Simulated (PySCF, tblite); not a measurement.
# C₃H₃N₂S−: tautomers, part 3 of 3

tblite 0.8.0 and PySCF 2.14.0. Atoms count from 0. The steps go on from the part before.

## Step 23: Tautomers: CAM-B3LYP/def2-SVP

This step combines the energies above: geometries from PBE-D3(BJ)/ma-def2-SVP, zero-point and thermal terms from PBE-D3(BJ)/ma-def2-SVP.

What the job is given:

```
{"job": {"kind": "ta", "tautomers": ["N#CC(N)=C[S-]"], "geom": {"xc": "PBE", "basis": "ma-def2-SVP", "d3": "d3bj", "grid": 1}, "hess": 1, "level": {"xc": "CAM-B3LYP", "basis": "def2-SVP", "grid": 4, "solvents": ["dimethylsulfoxide"]}}, "charge": -1, "multiplicity": 1}
N      2.635852     0.272577     1.107403
C      1.630840     0.358798     0.498482
C      0.358714     0.389737    -0.196581
N      0.165327     1.255244    -1.132823
C     -0.678331    -0.641123     0.257006
S     -2.239296    -0.544377    -0.648280
H     -0.826747     1.047430    -1.450377
H     -0.815620    -0.490626     1.355129
H     -0.193154    -1.642390     0.160455
```

Output (the driver's rows laid out field by field):

```text
tautomers, CAM-B3LYP/def2-SVP // PBE-D3(BJ)/ma-def2-SVP

row 1
  formula                 C3H3N2S
  charge                  -1
  multiplicity            1
  smiles                  N#CC(=N)C[S-]
  kept                    yes
  pieces                  1
  point_group             Cs
  electronic              0.0
  enthalpy                0.0
  free_energy             0.0
  solution                dimethylsulfoxide 0.0
  share_gas               3.512e-08
  share_solution          dimethylsulfoxide 4.438e-08

row 2
  formula                 C3H3N2S
  charge                  -1
  multiplicity            1
  smiles                  N#C/C(N)=C/[S-]
  kept                    yes
  pieces                  1
  point_group             C1
  electronic              -45.69
  enthalpy                -41.95
  free_energy             -42.55
  solution                dimethylsulfoxide -41.97
  share_gas               1.0
  share_solution          dimethylsulfoxide 1.0
```

Run time: 75 s. Hardware: 1 thread of AMD EPYC, shared host; peak memory 0.59 GiB.

Energies above the first form (kJ/mol, gas phase, 298 K for the thermal columns):

```tsv
no.	tautomer	electronic	enthalpy	free energy
form 0	N#CC(=N)C[S-]	0.0	0.0	0.0
form 1	N#C/C(N)=C/[S-]	-45.7	-42.0	-42.5
```

Free energies in a continuum (kJ/mol, same sign): dimethylsulfoxide: form 0 0.0, form 1 -42.0.

Shares at 298 K in the gas phase: 0: 0 %, 1: 100 %.

## Step 24: Single point (C₃H₃N₂S−): r2SCAN/6-31+G*

Geometry: PBE-D3(BJ)/ma-def2-SVP.

What the job is given:

```
{"job": {"kind": "sp", "xc": "r2SCAN", "basis": "6-31+G*", "grid": 4}, "charge": -1, "multiplicity": 1}
N      2.635852     0.272577     1.107403
C      1.630840     0.358798     0.498482
C      0.358714     0.389737    -0.196581
N      0.165327     1.255244    -1.132823
C     -0.678331    -0.641123     0.257006
S     -2.239296    -0.544377    -0.648280
H     -0.826747     1.047430    -1.450377
H     -0.815620    -0.490626     1.355129
H     -0.193154    -1.642390     0.160455
```

The log of the run:

```text
coarse grid: 39512 points
cycle   1  E = -623.5630525296  dE =  5.241e-01  |g| = 5.751e-01  |ddm| = 5.367e+00
cycle   2  E = -622.1998990859  dE =  1.363e+00  |g| = 1.827e+00  |ddm| = 7.800e+00
cycle   3  E = -623.5680009162  dE = -1.368e+00  |g| = 6.068e-01  |ddm| = 6.776e+00
cycle   4  E = -623.6632934068  dE = -9.529e-02  |g| = 1.650e-01  |ddm| = 5.340e+00
cycle   5  E = -623.6684541476  dE = -5.161e-03  |g| = 8.895e-02  |ddm| = 5.492e-01
cycle   6  E = -623.6704995296  dE = -2.045e-03  |g| = 2.100e-02  |ddm| = 2.608e-01
cycle   7  E = -623.6706143960  dE = -1.149e-04  |g| = 7.261e-03  |ddm| = 7.496e-02
cycle   8  E = -623.6706254655  dE = -1.107e-05  |g| = 4.874e-03  |ddm| = 2.160e-02
cycle   9  E = -623.6706315614  dE = -6.096e-06  |g| = 7.816e-04  |ddm| = 1.020e-02
final grid: 217392 points
cycle  10  E = -623.6716934823  dE =  8.341e-07  |g| = 2.848e-03  |ddm| = 1.816e-02
cycle  11  E = -623.6716769095  dE =  1.657e-05  |g| = 8.802e-03  |ddm| = 1.163e-02
cycle  12  E = -623.6716952789  dE = -1.837e-05  |g| = 7.592e-04  |ddm| = 8.835e-03
cycle  13  E = -623.6716954392  dE = -1.602e-07  |g| = 1.309e-04  |ddm| = 2.845e-03
cycle  14  E = -623.6716954455  dE = -6.346e-09  |g| = 3.417e-05  |ddm| = 6.074e-04
converged SCF energy = -623.6716954455
```

It took 37 s on 1 thread of AMD EPYC, shared host; peak memory 0.49 GiB.

## Step 25: Single point (C3H3N2S−): r2SCAN/6-31+G* in 1,4-dioxane

Geometry: PBE-D3(BJ)/ma-def2-SVP.

The job, as its differences from that of step 24:

```diff
@@ -1,2 +1,2 @@
-{"job": {"kind": "sp", "xc": "r2SCAN", "basis": "6-31+G*", "grid": 4}, "charge": -1, "multiplicity": 1}
+{"job": {"kind": "sp", "xc": "r2SCAN", "basis": "6-31+G*", "grid": 4, "solvent": "1,4-dioxane"}, "charge": -1, "multiplicity": 1}
 N      2.635852     0.272577     1.107403
```

The log of the run:

```text
final grid: 217392 points
cycle   1  E = -623.7169184120  dE = -1.916e-05  |g| = 4.021e-02  |ddm| = 9.593e-01
cycle   2  E = -623.7148058090  dE =  2.113e-03  |g| = 9.250e-02  |ddm| = 4.199e-01
cycle   3  E = -623.7174711404  dE = -2.665e-03  |g| = 1.211e-02  |ddm| = 2.342e-01
cycle   4  E = -623.7175103656  dE = -3.923e-05  |g| = 3.635e-03  |ddm| = 4.178e-02
cycle   5  E = -623.7175134381  dE = -3.073e-06  |g| = 1.410e-03  |ddm| = 6.512e-03
cycle   6  E = -623.7175138228  dE = -3.847e-07  |g| = 5.770e-04  |ddm| = 2.629e-03
cycle   7  E = -623.7175139068  dE = -8.398e-08  |g| = 1.349e-04  |ddm| = 1.294e-03
cycle   8  E = -623.7175139116  dE = -4.825e-09  |g| = 2.302e-05  |ddm| = 5.560e-04
converged SCF energy = -623.7175139116
```

Run time: 32 s. Hardware: 1 thread of AMD EPYC, shared host; peak memory 0.59 GiB.

## Step 26: Single point (C3H3N2S−, N#C/C(N)=C/[S-]): r2SCAN/6-31+G*

Geometry: PBE-D3(BJ)/ma-def2-SVP.

What the job is given:

```
{"job": {"kind": "sp", "xc": "r2SCAN", "basis": "6-31+G*", "grid": 4}, "charge": -1, "multiplicity": 1}
N      2.682687    -0.898785    -0.050366
C      1.559192    -0.520735    -0.085632
C      0.208202    -0.090556    -0.088413
N     -0.792523    -1.034966    -0.465635
C     -0.123859     1.231238     0.203323
S     -1.731259     1.841476     0.253141
H     -0.782742    -1.869522     0.133515
H     -1.699391    -0.542813    -0.349478
H      0.722909     1.918868     0.389421
```

The log of the run:

```text
coarse grid: 39512 points
cycle   1  E = -623.5965999909  dE =  5.778e-01  |g| = 5.269e-01  |ddm| = 4.886e+00
cycle   2  E = -623.3705239462  dE =  2.261e-01  |g| = 1.050e+00  |ddm| = 7.410e+00
cycle   3  E = -623.6605765662  dE = -2.901e-01  |g| = 3.046e-01  |ddm| = 5.402e+00
cycle   4  E = -623.6854276707  dE = -2.485e-02  |g| = 7.312e-02  |ddm| = 8.499e-01
cycle   5  E = -623.6862215101  dE = -7.938e-04  |g| = 4.016e-02  |ddm| = 2.651e-01
cycle   6  E = -623.6865860587  dE = -3.645e-04  |g| = 2.345e-02  |ddm| = 1.843e-01
cycle   7  E = -623.6867666484  dE = -1.806e-04  |g| = 3.366e-03  |ddm| = 6.704e-02
cycle   8  E = -623.6867691886  dE = -2.540e-06  |g| = 1.579e-03  |ddm| = 1.963e-02
final grid: 217392 points
cycle   9  E = -623.6878456427  dE =  1.648e-06  |g| = 3.373e-03  |ddm| = 2.822e-02
cycle  10  E = -623.6878306166  dE =  1.503e-05  |g| = 8.093e-03  |ddm| = 2.919e-02
cycle  11  E = -623.6878484165  dE = -1.780e-05  |g| = 1.333e-03  |ddm| = 1.988e-02
cycle  12  E = -623.6878488619  dE = -4.455e-07  |g| = 2.005e-04  |ddm| = 2.029e-03
cycle  13  E = -623.6878488730  dE = -1.102e-08  |g| = 2.181e-05  |ddm| = 6.008e-04
cycle  14  E = -623.6878488731  dE = -1.082e-10  |g| = 1.014e-05  |ddm| = 1.543e-04
converged SCF energy = -623.6878488731
```

Wall time 29 s (1 thread of AMD EPYC, shared host); peak memory 0.49 GiB.

## Step 27: Single point (C₃H₃N₂S−, N#C/C(N)=C/[S-]): r2SCAN/6-31+G* in 1,4-dioxane

Geometry: PBE-D3(BJ)/ma-def2-SVP.

The job, as its differences from that of step 26:

```diff
@@ -1,2 +1,2 @@
-{"job": {"kind": "sp", "xc": "r2SCAN", "basis": "6-31+G*", "grid": 4}, "charge": -1, "multiplicity": 1}
+{"job": {"kind": "sp", "xc": "r2SCAN", "basis": "6-31+G*", "grid": 4, "solvent": "1,4-dioxane"}, "charge": -1, "multiplicity": 1}
 N      2.682687    -0.898785    -0.050366
```

The log of the run:

```text
final grid: 217392 points
cycle   1  E = -623.7336769913  dE = -1.188e-04  |g| = 3.456e-02  |ddm| = 1.074e+00
cycle   2  E = -623.7315777262  dE =  2.099e-03  |g| = 8.924e-02  |ddm| = 3.876e-01
cycle   3  E = -623.7340691904  dE = -2.491e-03  |g| = 1.017e-02  |ddm| = 2.242e-01
cycle   4  E = -623.7340917790  dE = -2.259e-05  |g| = 4.860e-03  |ddm| = 4.301e-02
cycle   5  E = -623.7340982054  dE = -6.426e-06  |g| = 1.366e-03  |ddm| = 9.030e-03
cycle   6  E = -623.7340986890  dE = -4.836e-07  |g| = 4.328e-04  |ddm| = 3.901e-03
cycle   7  E = -623.7340987342  dE = -4.518e-08  |g| = 1.446e-04  |ddm| = 1.655e-03
cycle   8  E = -623.7340987397  dE = -5.533e-09  |g| = 4.284e-05  |ddm| = 5.150e-04
converged SCF energy = -623.7340987397
```

Wall time 24 s (1 thread of AMD EPYC, shared host); peak memory 0.59 GiB.

## Step 28: Tautomers: r2SCAN/6-31+G*

This step combines the energies above: geometries from PBE-D3(BJ)/ma-def2-SVP, zero-point and thermal terms from PBE-D3(BJ)/ma-def2-SVP.

What the job is given:

```
{"job": {"kind": "ta", "tautomers": ["N#CC(N)=C[S-]"], "geom": {"xc": "PBE", "basis": "ma-def2-SVP", "d3": "d3bj", "grid": 1}, "hess": 1, "level": {"xc": "r2SCAN", "basis": "6-31+G*", "grid": 4, "solvents": ["1,4-dioxane"]}}, "charge": -1, "multiplicity": 1}
N      2.635852     0.272577     1.107403
C      1.630840     0.358798     0.498482
C      0.358714     0.389737    -0.196581
N      0.165327     1.255244    -1.132823
C     -0.678331    -0.641123     0.257006
S     -2.239296    -0.544377    -0.648280
H     -0.826747     1.047430    -1.450377
H     -0.815620    -0.490626     1.355129
H     -0.193154    -1.642390     0.160455
```

Output (the driver's rows laid out field by field):

```text
tautomers, r2SCAN/6-31+G* // PBE-D3(BJ)/ma-def2-SVP

row 1
  formula                 C3H3N2S
  charge                  -1
  multiplicity            1
  smiles                  N#CC(=N)C[S-]
  kept                    yes
  pieces                  1
  point_group             Cs
  electronic              0.0
  enthalpy                0.0
  free_energy             0.0
  solution                1,4-dioxane 0.0
  share_gas               1.314e-07
  share_solution          1,4-dioxane 8.327e-08

row 2
  formula                 C3H3N2S
  charge                  -1
  multiplicity            1
  smiles                  N#C/C(N)=C/[S-]
  kept                    yes
  pieces                  1
  point_group             C1
  electronic              -42.41
  enthalpy                -38.67
  free_energy             -39.28
  solution                1,4-dioxane -40.41
  share_gas               1.0
  share_solution          1,4-dioxane 1.0
```

It took 2 min on 1 thread of AMD EPYC, shared host; peak memory 0.59 GiB.

Energies above the first form (kJ/mol, gas phase, 298 K for the thermal columns):

```tsv
no.	tautomer	electronic	enthalpy	free energy
form 0	N#CC(=N)C[S-]	0.0	0.0	0.0
form 1	N#C/C(N)=C/[S-]	-42.4	-38.7	-39.3
```

Free energies in a continuum (kJ/mol, same sign): 1,4-dioxane: form 0 0.0, form 1 -40.4.

Shares at 298 K in the gas phase: 0: 0 %, 1: 100 %.

## Step 29: Summary of results

What follows sums up all 3 parts.

```
                                                  quantity                   value
                 strongest single infrared mode (GFN2-xTB)  2292 cm⁻¹, 1049 km/mol
                              zero-point energy (GFN2-xTB)           34.6 kcal/mol
                                               point group                      Cs
                      rotational constants (main isotopes)    8.81, 1.49, 1.29 GHz
ΔH above the first form, form 0 (PBE0-D3(BJ)/ma-def2-TZVP)              0.0 kJ/mol
ΔH above the first form, form 1 (PBE0-D3(BJ)/ma-def2-TZVP)            -45.1 kJ/mol
      ΔH above the first form, form 0 (CAM-B3LYP/def2-SVP)              0.0 kJ/mol
      ΔH above the first form, form 1 (CAM-B3LYP/def2-SVP)            -42.0 kJ/mol
          ΔH above the first form, form 0 (r2SCAN/6-31+G*)              0.0 kJ/mol
          ΔH above the first form, form 1 (r2SCAN/6-31+G*)            -38.7 kJ/mol
```

In words: No mode is imaginary among the 21: a minimum at this level. The strongest single mode, at 2292 cm⁻¹, moves mainly C1 and N0. Unscaled tight-binding wavenumbers are off by several per cent, some by more. Its intensities can rank the bands wrongly. Relaxing lowered the energy by 0.146 eV in 3 steps; the close pair that moved most is C1–C2, from 1.410 to 1.450 Å (PBE/ma-def2-SVP). At PBE0-D3(BJ)/ma-def2-TZVP the ΔH above the first form runs from -45.1 kJ/mol (form 1) to 0.0 kJ/mol (form 0). At CAM-B3LYP/def2-SVP the ΔH above the first form runs from -42.0 kJ/mol (form 1) to 0.0 kJ/mol (form 0). At r2SCAN/6-31+G* the ΔH above the first form runs from -38.7 kJ/mol (form 1) to 0.0 kJ/mol (form 0).
